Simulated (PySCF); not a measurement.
**Atomic charges by several schemes**

C4H4NO (charge -1).
Structure used (PBE0-D3(BJ)/def2-SVP), in Å, numbered top down from 1:
```
atom  x, y, z in Å
N1    -2.4902    1.6394   -0.5890
C2    -1.7475    0.7782   -0.3504
C3    -0.8211   -0.3031   -0.0112
C4     0.4919    0.1344    0.5642
C5     1.6509   -0.2670   -0.0860
O6     1.7672   -0.9699   -1.1171
H7    -1.4034   -1.0178    0.6136
H8    -0.5491   -0.8406   -0.9410
H9     0.5278    0.7502    1.4668
H10    2.5935    0.1023    0.4248
```

Density: PBE0/pcSseg-1 (PySCF); schemes: Mulliken, IAO, Hirshfeld and ESP-fitted. Isolated species at its PBE0-D3(BJ)/def2-SVP geometry (one conformer only). The pcSseg-1 basis has no diffuse functions, a weakness for an anion.

Question: What partial charge does each atom carry?

Answer: In e:

```json
{"atom": "N1", "environment": "nitrile nitrogen", "Mulliken": "-0.351", "IAO": "-0.355", "Hirshfeld": "-0.322", "ESP-fitted": "-0.567"}
{"atom": "C2", "environment": "nitrile carbon", "Mulliken": "+0.054", "IAO": "+0.158", "Hirshfeld": "+0.066", "ESP-fitted": "+0.265"}
{"atom": "C3", "environment": "sp3 carbon next to a nitrile", "Mulliken": "-0.170", "IAO": "-0.291", "Hirshfeld": "-0.078", "ESP-fitted": "+0.323"}
{"atom": "C4", "environment": "carbon bonded to 2 C and H", "Mulliken": "-0.442", "IAO": "-0.440", "Hirshfeld": "-0.219", "ESP-fitted": "-0.692"}
{"atom": "C5", "environment": "vinylic carbon bearing oxygen", "Mulliken": "+0.211", "IAO": "+0.148", "Hirshfeld": "-0.033", "ESP-fitted": "+0.264"}
{"atom": "O6", "environment": "enolate oxygen", "Mulliken": "-0.580", "IAO": "-0.653", "Hirshfeld": "-0.427", "ESP-fitted": "-0.623"}
{"atom": "H7", "environment": "methylene hydrogen", "Mulliken": "+0.119", "IAO": "+0.125", "Hirshfeld": "+0.023", "ESP-fitted": "-0.063"}
{"atom": "H8", "environment": "methylene hydrogen", "Mulliken": "+0.148", "IAO": "+0.183", "Hirshfeld": "+0.038", "ESP-fitted": "+0.010"}
{"atom": "H9", "environment": "hydrogen on C4", "Mulliken": "+0.037", "IAO": "+0.098", "Hirshfeld": "-0.019", "ESP-fitted": "+0.116"}
{"atom": "H10", "environment": "vinylic hydrogen", "Mulliken": "-0.027", "IAO": "+0.027", "Hirshfeld": "-0.030", "ESP-fitted": "-0.032"}
```

Mean size of the charges over all atoms: ESP-fitted 0.296 e, IAO 0.248 e, Mulliken 0.214 e, Hirshfeld 0.125 e. Each set sums to the total charge, -1, to within 0.001 e. The IAO scheme projects the occupied orbitals on a minimal set of polarised atomic orbitals and counts the electrons in each atom's part of it. The Hirshfeld scheme divides the density at each point in proportion to the densities of the neutral, spherically averaged free atoms.

Lowest charge. The schemes don't all agree: Mulliken O6 (-0.580); IAO O6 (-0.653); Hirshfeld O6 (-0.427); ESP-fitted C4 (-0.692).

Highest charge. The schemes don't all agree: Mulliken C5 (+0.211); IAO H8 (+0.183); Hirshfeld C2 (+0.066); ESP-fitted C3 (+0.323).

Question: How closely do the schemes follow one another over all atoms?

Answer: Correlation coefficient and root-mean-square difference: Mulliken with IAO 0.98, 0.065 e; IAO with Hirshfeld 0.93, 0.154 e; Mulliken with Hirshfeld 0.92, 0.129 e; Hirshfeld with ESP-fitted 0.83, 0.252 e; Mulliken with ESP-fitted 0.82, 0.214 e; IAO with ESP-fitted 0.76, 0.241 e.

Question: How many electrons does the Hirshfeld scheme count on C4?

Answer: Z − q = 6 − (-0.219) = 6.219.

Cost: the PBE0/pcSseg-1 NMR shielding run behind this (10 atoms in its input) took 7.1 s of wall time on one thread (processor not recorded).
